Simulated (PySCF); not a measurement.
A side-by-side comparison of computed properties.

First species: nitrosyl chloride, ClNO.
InChI=1S/ClNO/c1-2-3

Second species: C7H10FNO.
SMILES: `C#C[C@H](CCF)C(=O)NC`

Levels: PBE0/pcSseg-1 for dipole moment, HOMO energy, LUMO energy and HOMO–LUMO gap; GFN2-xTB for rotational constant A and rotational constant C. Geometries: GFN2-xTB. Each species is one conformer at its optimised geometry, gas phase, non-relativistic unless stated; the electronic structure was computed with PySCF and density fitting.

Dipoles, sizes and rotational constants follow the conformer. The torsions of the flexible species, by atom-mapped SMILES:
- `[CH:1]#[C:2][C@H:3]([CH2:4][CH2:5][F:6])[C:7](=[O:8])[NH:9][CH3:10]`: C2–C3–C4–C5 167°, C3–C4–C5–F6 -64°, C2–C3–C7–O8 124°, C3–C7–N9–C10 177°

Task: Which has the higher rotational constant A?

Result: The first: 92.863 GHz against 1.629 GHz, a difference of 91.234 GHz.

Task: Which has the higher LUMO energy?

Result: The second: 0.39 eV against -3.53 eV, a difference of 3.92 eV.

Task: Which of the two has the higher dipole moment, and by how much?

Result: The second: 2.85 D against 0.45 D, a difference of 2.40 D.

Task: Which of the two has the higher rotational constant C, and by how much?

Result: The first: 6.036 GHz against 0.683 GHz, a difference of 5.353 GHz.

Task: Which has the higher HOMO energy?

Result: The second: -7.43 eV against -8.54 eV, a difference of 1.11 eV.

Task: Which has the higher HOMO–LUMO gap?

Result: The second: 7.82 eV against 5.01 eV, a difference of 2.81 eV.

On the first: A dipole of 0.45 D is allowed in Cs, and pure rotational transitions are dipole-allowed. The dipole matches unit charges of opposite sign 0.09 Å apart (1 e·Å = 4.8032 D).

On the second: The dipole equals about 9.5 × 10⁻³⁰ C·m (1 D = 3.33564 × 10⁻³⁰ C·m). A dipole of 2.85 D is allowed in C1, and pure rotational transitions are dipole-allowed.

Run times: of two timed runs behind this (PBE0/pcSseg-1 NMR shielding; inputs of 3 to 20 atoms), the shorter needed 2.4 s of wall time and the longer 91 s, on one thread of Intel Xeon at 2.7 GHz (where recorded). Some hosts were shared with other jobs.
